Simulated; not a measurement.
# AlClH5N: two geometries relaxed

Aim: relax the geometries before and after the reaction (ligand exchange), and see whether they are two minima and how far apart in energy. Meant to form: Al1–N5, H8–Cl2; to break: Al1–Cl2, H8–N5. The start is a guess near the saddle point, from which both ends are pulled out.

Program: an electronic-structure code. Level of theory: RKS PBE/def2-SVP. These are calculated values, not measurements.

## Step 1: The system as given

Bond lengths: Al1–Cl2 2.580 Å, Al1–H3 1.560 Å, Al1–H4 1.560 Å, Al1–N5 2.220 Å, N5–H6 1.060 Å, N5–H7 1.060 Å. Angles: Cl2–Al1–H3 120.0°, Cl2–Al1–H4 120.0°, Cl2–Al1–N5 71.6°, H3–Al1–H4 120.0°, H3–Al1–N5 97.0°, H4–Al1–N5 101.2°, Al1–N5–H6 120.0°, Al1–N5–H7 120.0°, H6–N5–H7 120.0°.

As a file:

```xyz
8

Al    0.0000    0.0000    0.0000
Cl    0.0000    0.0000    2.5800
H     1.3510    0.0000   -0.7800
H    -1.3510    0.0000   -0.7800
N     0.0928   -2.1047    0.7000
H    -0.4256   -2.8627    0.1705
H     0.6555   -2.3517    1.5637
H     0.0645   -1.4634    1.8747
```

## Step 2: Pulling towards end A

Springs on the bonds that form and break draw the guess towards this end; the thresholds are loose.

Contents of input.yaml:

```yaml
crystal:
  periodic: [false, false, false]
  atoms:
    - { symbol: Al, position_ang: [0.0, 0.0, 0.0] }
    - { symbol: Cl, position_ang: [0.0, 0.0, 2.58] }
    - { symbol: H, position_ang: [1.351, 0.0, -0.78] }
    - { symbol: H, position_ang: [-1.351, 0.0, -0.78] }
    - { symbol: "N", position_ang: [0.0928, -2.1047, 0.7] }
    - { symbol: H, position_ang: [-0.4256, -2.8627, 0.1705] }
    - { symbol: H, position_ang: [0.6555, -2.3517, 1.5637] }
    - { symbol: H, position_ang: [0.0645, -1.4634, 1.8747] }
basis:
  gaussian: { orbitals: def2-SVP }
hamiltonian:
  xc: pbe
relax:
  f_tol: 0.15
  max_steps: 25
  restrain:
    - { distance: [0, 4], at: 3.12, k: 30.0 }
    - { distance: [7, 1], at: 2.57, k: 30.0 }
    - { distance: [0, 1], at: 2.23, k: 30.0 }
    - { distance: [7, 4], at: 1.06, k: 30.0 }
```

Run with:

```
$ dft run input.yaml --threads 2 --pin off --max-ram 3072MiB --backend cpu --events-out ev --progress --plain --runs-dir out
```

Standard output (excerpt; [...] marks lines left out):

```text
Warning: RAYON_NUM_THREADS=2 ignored (pool sized by the plan → 2); use --threads N
[...]
Functional definition: PBE
[...]
850 factors; their error is unknown
[...]
mean field -20671.95222053 eV, -759.6802321520 hartree, gradient 1.7e-5 eV, S^2 0.000000; 0 other end points of the search recorded, 0 dependent functions left out
[...]
reference -20671.95225734 eV, -759.6802335049 hartree; 21, 21 occupied and 54, 54 virtual orbitals, 850 factors
relax step   1: F+E_penalty+E_count = -20671.95222053 eV  Δ(F+E_penalty+E_count) = +0.000e0 eV  max|allowed force component| = 2.984e0 eV/Å  E_restraint = 28.52573660 eV  max|allowed force component, restraints' pulls added| = 2.870e1 eV/Å  Δτ_max = 0.0000 Å  (26 SCF iters, accepted)
[...]
relax step   3: F+E_penalty+E_count = -20672.08816773 eV  Δ(F+E_penalty+E_count) = -3.635e-1 eV  max|allowed force component| = 4.373e0 eV/Å  E_restraint = 3.46000713 eV  max|allowed force component, restraints' pulls added| = 8.352e0 eV/Å  Δτ_max = 0.1946 Å  (33 SCF iters, accepted)
[...]
relax step   5: F+E_penalty+E_count = -20673.83390715 eV  Δ(F+E_penalty+E_count) = -8.549e-1 eV  max|allowed force component| = 4.712e0 eV/Å  E_restraint = 0.05665206 eV  max|allowed force component, restraints' pulls added| = 4.776e0 eV/Å  Δτ_max = 0.1943 Å  (33 SCF iters, accepted)
[...]
relax step   9: F+E_penalty+E_count = -20674.52925076 eV  Δ(F+E_penalty+E_count) = -3.224e-2 eV  max|allowed force component| = 9.309e-1 eV/Å  E_restraint = 0.01916512 eV  max|allowed force component, restraints' pulls added| = 1.200e-1 eV/Å  Δτ_max = 0.1935 Å  (25 SCF iters, accepted)
  distance Al 0 - N 4 = 3.0952 Å
  distance H 7 - Cl 1 = 2.5767 Å
  distance Al 0 - Cl 1 = 2.2109 Å
  distance H 7 - N 4 = 1.0442 Å
850 factors; their error is unknown
mean field -20674.52925076 eV, -759.7749362662 hartree, gradient 1.4e-5 eV, S^2 0.000000; 1 other end points of the search recorded, 0 dependent functions left out
[...]
reference -20674.52929197 eV, -759.7749377806 hartree; 21, 21 occupied and 54, 54 virtual orbitals, 850 factors
Total energy: -20674.52929197 eV, -759.7749377806 hartree
Atom 0 at     0.026915     0.407742    -0.042547 Å, force    -0.018865    -0.654972     0.930877 eV/Å
Atom 1 at    -0.161381     0.560159     2.154991 Å, force     0.045995     0.098273    -0.664835 eV/Å
Atom 2 at     1.487604     0.601068    -0.642101 Å, force     0.004537    -0.010302     0.005989 eV/Å
Atom 3 at    -1.335033     0.399693    -0.860627 Å, force    -0.022590    -0.006964    -0.016109 eV/Å
Atom 4 at     0.106797    -2.520193     0.957866 Å, force    -0.133877     0.879623     0.115976 eV/Å
Atom 5 at    -0.591976    -3.258713     0.799325 Å, force     0.044772     0.090456     0.030986 eV/Å
Atom 6 at     1.009745    -2.977361     1.140582 Å, force    -0.051674     0.027398    -0.012438 eV/Å
Atom 7 at    -0.155470    -1.994895     1.821411 Å, force     0.131703    -0.423512    -0.390445 eV/Å
Dipole moment:     0.031740    -0.556319    -0.032250 e Å
```

Run time: 11 s. Hardware: 2 threads of Arm Neoverse V1, shared host; peak memory 0.14 GiB.

Step by step:

| step | energy from step 1 (eV) | largest force component (eV/Å) |
| --- | --- | --- |
| 1 | 0.0000 | 2.9842 |
| 2 | 0.2275 | 4.3994 |
| 3 | -0.1359 | 4.3726 |
| 4 | -1.0268 | 3.7029 |
| 5 | -1.8817 | 4.7122 |
| 6 | -2.2914 | 2.0257 |
| 7 | -2.5020 | 1.3535 |
| 8 | -2.5448 | 0.9747 |
| 9 | -2.5770 | 0.9309 |

Step 1 is the start. Energies and forces in the table leave out the springs, which the log lists apart; the run stops on the force with the springs' pull added.

After: Bond lengths: Al1–Cl2 2.211 Å, Al1–H3 1.591 Å, Al1–H4 1.589 Å, N5–H6 1.029 Å, N5–H7 1.028 Å, N5–H8 1.044 Å. Angles: Cl2–Al1–H3 116.4°, Cl2–Al1–H4 116.0°, H3–Al1–H4 126.4°, H6–N5–H7 107.7°, H6–N5–H8 108.5°, H7–N5–H8 107.3°.

Pairs that crossed the distance rule for bonds on the way: came closer N5–H8; moved apart Al1–N5.

## Step 3: Relaxing end A

It starts where the restrained run ended.

Contents of input.yaml:

```yaml
crystal:
  periodic: [false, false, false]
  atoms:
    - { symbol: Al, position_ang: [0.026915, 0.407742, -0.042547] }
    - { symbol: Cl, position_ang: [-0.161381, 0.560159, 2.154991] }
    - { symbol: H, position_ang: [1.487604, 0.601068, -0.642101] }
    - { symbol: H, position_ang: [-1.335033, 0.399693, -0.860627] }
    - { symbol: "N", position_ang: [0.106797, -2.520193, 0.957866] }
    - { symbol: H, position_ang: [-0.591976, -3.258713, 0.799325] }
    - { symbol: H, position_ang: [1.009745, -2.977361, 1.140582] }
    - { symbol: H, position_ang: [-0.15547, -1.994895, 1.821411] }
basis:
  gaussian: { orbitals: def2-SVP }
hamiltonian:
  xc: pbe
relax:
  f_tol: 0.03
  max_steps: 50
```

Run with:

```
$ dft run input.yaml --threads 2 --pin off --max-ram 3072MiB --backend cpu --events-out ev --progress --plain --runs-dir out
```

Standard output (excerpt; [...] marks lines left out):

```text
Warning: RAYON_NUM_THREADS=2 ignored (pool sized by the plan → 2); use --threads N
[...]
Functional definition: PBE
[...]
850 factors; their error is unknown
[...]
mean field -20674.52925636 eV, -759.7749364719 hartree, gradient 1.4e-5 eV, S^2 0.000000; 0 other end points of the search recorded, 0 dependent functions left out
[...]
reference -20674.52929709 eV, -759.7749379689 hartree; 21, 21 occupied and 54, 54 virtual orbitals, 850 factors
relax step   1: F+E_penalty+E_count = -20674.52925636 eV  Δ(F+E_penalty+E_count) = +0.000e0 eV  max|allowed force component| = 9.310e-1 eV/Å  Δτ_max = 0.0000 Å  (25 SCF iters, accepted)
[...]
relax step   3: F+E_penalty+E_count = -20675.18240678 eV  Δ(F+E_penalty+E_count) = -3.723e-1 eV  max|allowed force component| = 7.732e-1 eV/Å  Δτ_max = 0.1983 Å  (26 SCF iters, accepted)
[...]
reference -20675.48983183 eV, -759.8102369695 hartree; 21, 21 occupied and 54, 54 virtual orbitals, 850 factors
Total energy: -20675.48983183 eV, -759.8102369695 hartree
Atom 0 at     0.029787    -0.111807     0.227466 Å, force     0.006247     0.007988    -0.008710 eV/Å
Atom 1 at    -0.202359     0.758255     2.207490 Å, force    -0.001509    -0.001480     0.005719 eV/Å
Atom 2 at     1.486336     0.057807    -0.424963 Å, force    -0.001721     0.000217     0.000641 eV/Å
Atom 3 at    -1.299517    -0.116111    -0.672044 Å, force     0.000564    -0.001513     0.001120 eV/Å
Atom 4 at     0.089674    -2.086577     0.885003 Å, force    -0.000188    -0.002654    -0.004373 eV/Å
Atom 5 at    -0.603099    -2.698872     0.431171 Å, force    -0.004486    -0.007629     0.000530 eV/Å
Atom 6 at     1.014670    -2.527703     0.781251 Å, force     0.003396     0.000094    -0.001826 eV/Å
Atom 7 at    -0.128291    -2.057492     1.893527 Å, force    -0.002304     0.004976     0.006898 eV/Å
Dipole moment:     0.071654    -1.235631     0.057064 e Å
```

Run time: 11 s. Hardware: 2 threads of Arm Neoverse V1, shared host; peak memory 0.14 GiB.

The steps of the relaxation:

| step | energy from step 1 (eV) | largest force component (eV/Å) |
| --- | --- | --- |
| 1 | 0.0000 | 0.9310 |
| 2 | -0.2809 | 0.7038 |
| 3 | -0.6532 | 0.7732 |
| 4 | -0.8866 | 0.6282 |
| 5 | -0.8937 | 1.3325 |
| 6 | -0.9559 | 0.2203 |
| 7 | -0.9581 | 0.1409 |
| 8x | -0.9577 | 0.1791 |
| 9 | -0.9605 | 0.0087 |

Step 1 is the start. 1 step was tried and not accepted (8; marked x where the table lists them).

After: Bond lengths: Al1–Cl2 2.175 Å, Al1–H3 1.605 Å, Al1–H4 1.605 Å, Al1–N5 2.082 Å, N5–H6 1.030 Å, N5–H7 1.030 Å, N5–H8 1.032 Å. Angles: Cl2–Al1–H3 115.1°, Cl2–Al1–H4 115.0°, Cl2–Al1–N5 95.4°, H3–Al1–H4 121.6°, H3–Al1–N5 101.7°, H4–Al1–N5 101.4°, Al1–N5–H6 113.9°, Al1–N5–H7 113.6°, Al1–N5–H8 106.0°, H6–N5–H7 107.8°, H6–N5–H8 107.8°, H7–N5–H8 107.5°.

Pairs that crossed the distance rule for bonds on the way: came closer Al1–N5.

(Continued in part 2 of 2.)
